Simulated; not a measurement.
`OC(O)F` + H₂ → `OCF` + H₂O at 700 K and 1 bar (hydrogenolysis of a C–O bond).

Calculated with an electronic-structure code (gas phase, PBE0-D4/def2-TZVP geometries, no zero-point term in ΔE). CCSD(T)/CBS adds triple-zeta CCSD(T) − MP2 to the extrapolated MP2 energy (def2 sets, frozen cores). This one scheme is used for every species. One conformer a species, not always the lowest.

| species | CCSD(T)/CBS energy (Eh) | H − E (kJ/mol) | S (J/(mol·K)) |
| --- | --- | --- | --- |
| `OC(O)F` | -289.99766 | 180.4 | 353.5 |
| H₂ | -1.17544 | 46.8 | 155.3 |
| `OCF` | -214.81254 | 157.9 | 312.7 |
| H₂O | -76.37941 | 80.5 | 218.4 |

H − E and S are ideal-gas, rigid-rotor, harmonic terms from PBE0-D4/def2-TZVP, for one conformer and one mirror image of each species. For small species the MP2-based limit differs from directly extrapolated CCSD(T) by up to some mEh (0.8 for H₂); such offsets cancel only in part. 1 Eh = 2625.50 kJ/mol, R = 8.31446 J/(mol·K).

**Question.** By hand: ΔE, ΔH, ΔS and ΔG.

**Answer.** ΔE = (-214.81254) + (-76.37941) − (-289.99766) − (-1.17544) = -0.01885 Eh = -49.5 kJ/mol. Δ(H − E) = 157.9 + 80.5 − 180.4 − 46.8 = 11.2, so ΔH = -38.3 kJ/mol. ΔS = 312.7 + 218.4 − 353.5 − 155.3 = 22.3 J/(mol·K). ΔG = -38.3 − 700 × (22.3)/1000 = -53.9 kJ/mol.

**Question.** By hand: the equilibrium constant, and the temperature at which ΔG would vanish if ΔH and ΔS stayed fixed.

**Answer.** log₁₀ K = −ΔG/(RT ln 10) = 4.0. ΔH and −TΔS have one sign here, so there is no such temperature.

TΔS isn't small against ΔH here. A doubt of 5 kJ/mol in ΔE shifts log₁₀ K by 0.4 here. Other conformers and mirror images would add mixing entropy, several J/(mol·K) or more a flexible species. These are equilibria of isolated gas molecules and say nothing of rates. Largest T1 diagnostic: 0.011 (customary marks: 0.02 for closed shells, 0.045 for open ones).

Wall-clock times of runs on species here (2 to 7 atoms): PBE0-D4/def2-TZVP relaxation (4 runs), 0.15 to 15 s each; PBE0-D4/def2-TZVP vibrational analysis (4 runs), 0.15 to 60 s each. They ran on 2 threads of Arm Neoverse V1 (where recorded). Some hosts were shared, and the program was a development build.
